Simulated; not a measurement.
We consider chalcopyrite AgGaSe2, described by PBE (PAW).

Run with plane-wave cutoff 520 eV, 8×8×8 k mesh, Fermi–Dirac smearing 0.01 eV, no spin polarisation, scalar-relativistic PAW data made under PBE.

Computed points:

| V (Å³/atom) | E − E_lowest (meV/atom) | P (GPa) |
|---|---|---|
| 24.705 | 6.97 | 2.264 |
| 25.219 | 1.67 | 1.064 |
| 25.734 | 0.00 | -0.006 |
| 26.249 | 1.57 | -0.951 |
| 26.763 | 6.01 | -1.795 |

### Question
Fit the third-order Birch–Murnaghan equation and give B0 and B′.

### Answer
V0 = 25.732 Å³/atom, B0 = 50.3 GPa, B′ = 4.9 (fit to the energies at full precision).

Shape and atoms are relaxed at each volume.

Computed values are for the static lattice.

It cost very roughly 50 core-minutes of CPU time.

The program is an electronic-structure code.
